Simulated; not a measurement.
Elastic constant C44 of B20 (FeSi-type) RuSi at several levels of theory

No measured value is used here.

```csv
level (code),value (GPa),cell (Å³/atom)
LDA,148,12.68
PBE,136,13.28
r²SCAN,149,13.02
HSE06,166,12.84
```

Each level is taken at its own relaxed cell. Cutoffs and k meshes differ between the levels. The program's density-functional and Hartree–Fock values are scalar-relativistic unless marked +SOC, with PAW data made under PBE.

The program is a quantum-chemistry and plane-wave code.
